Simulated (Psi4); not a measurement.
**C3H7N (azetidine) at SCAN/def2-TZVP (density fitting with cc-pvqz-jkfit, sweep point 5)**

What is the vertical ionisation energy of C3H7N (azetidine) at SCAN/def2-TZVP (density fitting with cc-pvqz-jkfit, sweep point 5)? Input form: a Python script.

The results are computed with Psi4 1.11.

6 further runs of the same task are left out: 5 that didn't finish, 1 set aside as unsound or not needed.

### 1 The structure to begin with

C3H7N has 11 atoms, charge 0, and is taken as a singlet. SMILES: `C1CNC1`. The shape is that of a PBE0-D4/def2-TZVP optimisation.

Bond lengths: C1–C2 1.537 Å, C2–N3 1.472 Å, C1–C4 1.537 Å, N3–C4 1.472 Å, C1–H5 1.090 Å, C1–H6 1.089 Å, C2–H7 1.099 Å, C2–H8 1.093 Å, N3–H9 1.012 Å, C4–H10 1.099 Å, C4–H11 1.093 Å. Some angles: C1–C2–N3 88.6°, C2–C1–C4 85.6°, C2–N3–C4 90.4°, C1–C4–N3 88.6°, C1–C2–H7 111.6°, C1–C2–H8 118.0°, N3–C2–H7 114.1°, N3–C2–H8 114.8°, C2–C1–H5 112.1°, C2–C1–H6 117.8°.

### 2 The energy at SCAN/def2-TZVP (density fitting with cc-pvqz-jkfit, sweep point 5)

Input file calc.py:

```python
import psi4

psi4.set_memory(1600000000)
psi4.set_num_threads(1)
psi4.core.set_output_file('output.dat', False)

mol = psi4.geometry("""
0 1
C     -0.695400     0.475810    -0.497970
C     -0.594330    -0.329730     0.806540
N      0.647910    -0.931170     0.296130
C      0.802540     0.175340    -0.661540
H     -1.300640    -0.032390    -1.248690
H     -0.999030     1.519150    -0.427920
H     -0.450250     0.325550     1.676690
H     -1.391130    -1.043390     1.031510
H      1.395250    -1.041810     0.969150
H      1.423960     1.003210    -0.293070
H      1.161100    -0.120580    -1.650830
symmetry c1
""")

psi4.set_options(dict(puream=True, scf_type='df', dft_radial_points=99, dft_spherical_points=590, df_basis_scf='cc-pvqz-jkfit'))

E, wfn = psi4.energy("scan/def2-TZVP", return_wfn=True)
print(f'scan/def2-TZVP energy: {E:.10f} Eh')
```

Command:

```bash
python calc.py
```

output.dat, shortened:

```text
[...]
  Running in c1 symmetry.
[...]
  Nuclear repulsion =  129.351746507173658
[...]
  Multiplicity = 1
[...]
  Nalpha       = 16
  Nbeta        = 16
[...]
    Number of basis functions: 166
[...]
   @DF-RKS iter   1:  -172.67501006524628    1.51913e-01   6.26276e-03 ADIIS/DIIS
[...]
   @DF-RKS iter   9:  -173.21991553031003   -3.86523e-08   5.14166e-07 DIIS
[...]
    Orbital Energies [Eh]
    ---------------------
    Doubly Occupied:
       1A    -14.133122     2A    -10.053142     3A    -10.053140
       4A    -10.028401     5A     -0.891480     6A     -0.682671
       7A     -0.634296     8A     -0.522337     9A     -0.483285
      10A     -0.447758    11A     -0.372826    12A     -0.354647
      13A     -0.332961    14A     -0.303277    15A     -0.291067
      16A     -0.195810
[...]
  @DF-RKS Final Energy:  -173.21991553031003
   => Energetics <=
    Nuclear Repulsion Energy =            129.3517465071736581
    One-Electron Energy =                -488.7015031915086638
    Two-Electron Energy =                 211.9137386956088562
    DFT Exchange-Correlation Energy =     -25.7838975415838476
    Empirical Dispersion Energy =           0.0000000000000000
    VV10 Nonlocal Energy =                  0.0000000000000000
    Total Energy =                       -173.2199155303100326
[...]
 Multipole Moments:
 ------------------------------------------------------------------------------------
     Multipole            Electronic (a.u.)      Nuclear  (a.u.)        Total (a.u.)
 ------------------------------------------------------------------------------------
 L = 1.  Multiply by 2.5417464519 to convert [e a0] to [Debye]
 Dipole X            :          0.5742607           -0.5048609            0.0693998
 Dipole Y            :         -1.1341513            1.5592607            0.4251094
 Dipole Z            :          0.1562272            0.0560613            0.2122885
 Magnitude           :                                                    0.4802091
[...]
```

On the terminal:

```text
scan/def2-TZVP energy: -173.2199155303 Eh
```

It took 3.4 min on 1 thread of AMD EPYC 7R43 (Zen 3), shared host; peak memory 1.3 GiB.

### 3 The doublet cation

Input file run.py:

```python
import psi4

psi4.set_memory('1600 MB')
psi4.set_num_threads(1)
psi4.core.set_output_file('run.log', False)

molecule = psi4.geometry("""
1 2
C     -0.695400     0.475810    -0.497970
C     -0.594330    -0.329730     0.806540
N      0.647910    -0.931170     0.296130
C      0.802540     0.175340    -0.661540
H     -1.300640    -0.032390    -1.248690
H     -0.999030     1.519150    -0.427920
H     -0.450250     0.325550     1.676690
H     -1.391130    -1.043390     1.031510
H      1.395250    -1.041810     0.969150
H      1.423960     1.003210    -0.293070
H      1.161100    -0.120580    -1.650830
symmetry c1
""")

psi4.set_options({
    'basis': 'def2-TZVP',
    'reference': 'uks',
    'puream': True,
    'scf_type': 'df',
    'dft_radial_points': 99,
    'dft_spherical_points': 590,
    'df_basis_scf': 'cc-pvqz-jkfit',
    'maxiter': 100,
})

E = psi4.energy("SCAN")
print(f'total energy {E:.8f} hartree = {E * 27.211386:.5f} eV')
for k, v in sorted(psi4.core.scalar_variables().items()):
    print(f'{k:45s} {v:18.10f}')
```

Command:

```bash
python run.py
```

run.log, shortened:

```text
[...]
  Running in c1 symmetry.
[...]
  Nuclear repulsion =  129.351746507173658
[...]
  Multiplicity = 2
[...]
  Nalpha       = 16
  Nbeta        = 15
[...]
    Number of basis functions: 166
[...]
   @DF-UKS iter   1:  -172.57564589214198    2.51277e-01   4.90519e-03 ADIIS/DIIS
[...]
   @DF-UKS iter  11:  -172.90286271819573   -2.66195e-08   2.61376e-07 DIIS
[...]
   @S^2 Observed:                7.562398871E-01
[...]
    Orbital Energies [Eh]
    ---------------------
    Alpha Occupied:
       1A    -14.502136     2A    -10.303078     3A    -10.303076
       4A    -10.245483     5A     -1.195087     6A     -0.945896
       7A     -0.889869     8A     -0.764902     9A     -0.752963
      10A     -0.706704    11A     -0.652707    12A     -0.601740
      13A     -0.584186    14A     -0.552921    15A     -0.528871
      16A     -0.513312
    Alpha Virtual:
      17A     -0.174315    18A     -0.142763    19A     -0.123227
      20A     -0.117497    21A     -0.066640    22A     -0.062517
      23A     -0.051114    24A     -0.046594    25A     -0.028862
[...]
  @DF-UKS Final Energy:  -172.90286271819573
   => Energetics <=
    Nuclear Repulsion Energy =            129.3517465071736581
    One-Electron Energy =                -480.4444818426806023
    Two-Electron Energy =                 203.6509636217958814
    DFT Exchange-Correlation Energy =     -25.4610910044846506
    Empirical Dispersion Energy =           0.0000000000000000
    VV10 Nonlocal Energy =                  0.0000000000000000
    Total Energy =                       -172.9028627181957347
[...]
 Multipole Moments:
 ------------------------------------------------------------------------------------
     Multipole            Electronic (a.u.)      Nuclear  (a.u.)        Total (a.u.)
 ------------------------------------------------------------------------------------
 L = 1.  Multiply by 2.5417464519 to convert [e a0] to [Debye]
 Dipole X            :          0.9844441           -0.5048609            0.4795832
 Dipole Y            :         -1.5656006            1.5592607           -0.0063399
 Dipole Z            :          0.3980738            0.0560613            0.4541351
 Magnitude           :                                                    0.6605141
[...]
```

On the terminal:

```text
total energy -172.90286272 hartree = -4704.92654 eV
CURRENT ENERGY                                   -172.9028627182
CURRENT REFERENCE ENERGY                         -172.9028627182
DD SOLVATION ENERGY                                 0.0000000000
DFT FUNCTIONAL TOTAL ENERGY                      -172.9028627182
DFT TOTAL ENERGY                                 -172.9028627182
DFT VV10 ENERGY                                     0.0000000000
DFT XC ENERGY                                     -25.4610910045
GRID ELECTRONS ALPHA                               15.9999991744
GRID ELECTRONS BETA                                14.9999991222
GRID ELECTRONS TOTAL                               30.9999982966
NUCLEAR REPULSION ENERGY                          129.3517465072
ONE-ELECTRON ENERGY                              -480.4444818427
PCM POLARIZATION ENERGY                             0.0000000000
PE ENERGY                                           0.0000000000
SCF ITERATION ENERGY                             -172.9028627182
SCF ITERATIONS                                     11.0000000000
SCF TOTAL ENERGY                                 -172.9028627182
TWO-ELECTRON ENERGY                               203.6509636218
XC GRID RADIAL POINTS                              99.0000000000
XC GRID SPHERICAL POINTS                          590.0000000000
XC GRID TOTAL POINTS                           603150.0000000000
```

It took 5.6 min on 1 thread of AMD EPYC 7R43 (Zen 3), shared host; peak memory 1.3 GiB.

### 4 What came out

At SCAN/def2-TZVP (density fitting with cc-pvqz-jkfit, sweep point 5):

```
                                          quantity          value
                       singlet C3H7N: total energy  -173.21992 Eh
                      singlet C3H7N: dipole moment         1.22 D
                        singlet C3H7N: HOMO energy       -5.33 eV
                        singlet C3H7N: LUMO energy        1.12 eV
                      singlet C3H7N: HOMO–LUMO gap        6.44 eV
                      doublet cation: total energy  -172.90286 Eh
doublet cation: HOMO energy (highest over α and β)      -13.97 eV
 doublet cation: LUMO energy (lowest over α and β)      -11.76 eV
                              doublet cation: ⟨S²⟩          0.756
vertical ionisation energy (to the doublet cation)       8.627 eV
```

In words: The vertical ionisation energy comes to 8.63 eV (199 kcal/mol). The negative HOMO energy of the first species, 5.33 eV, lies 3.30 eV below that difference.
